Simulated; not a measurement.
Compare A (`CCC#CCC`) with its isomer B (`CC1CC=CC1`).

Program: an electronic-structure code. Geometries: PBE0-D4/def2-TZVP. ΔE: electronic, gas phase. CCSD(T)/CBS is the MP2 limit (def2-TZVPP, def2-QZVPP) plus CCSD(T) − MP2 in def2-TZVPP, frozen cores. DFT in def2-TZVPP. B3LYP here is the variant with VWN-RPA as its local correlation; programs differ in this.

(1) Which is lower in electronic energy at CCSD(T)/CBS, and by how much? (Best estimate.)

(2) Give E(B) − E(A) in kcal/mol with CCSD/def2-TZVPP, CCSD(T)/def2-TZVPP, r2SCAN-D4, BLYP-D4, B3LYP-D4, HF/def2-TZVPP, B2PLYP. (Estimate.)

Largest T1 diagnostic: 0.010.

## Answers

(1) Computed: B, by 25.2 kcal/mol.

(2) The calculation gave: CCSD/def2-TZVPP -25.0, CCSD(T)/def2-TZVPP -25.5, r2SCAN-D4 -25.9, BLYP-D4 -20.7, B3LYP-D4 -22.7, HF/def2-TZVPP -19.7, B2PLYP -21.3. None reverses the order clearly.

From BLYP to BHLYP (50 % exact exchange), in def2-TZVPP and without D4, E(B) − E(A) moves by −6.0 kcal/mol. At CCSD(T), def2-SVP lies −1.2 kcal/mol from the extrapolated value and def2-TZVPP −0.2 kcal/mol.

Wall-clock times of runs on species here (16 atoms): PBE0-D4/def2-TZVPP single point (2 runs), 1.6 to 5 s each; PBE0-D4/def2-TZVP vibrational analysis (2 runs), 90 s to 3.6 min each. They ran on one NVIDIA H100 GPU, with 2 threads of AMD EPYC 7R13. The hosts and some GPUs were shared, and the program was a development build.
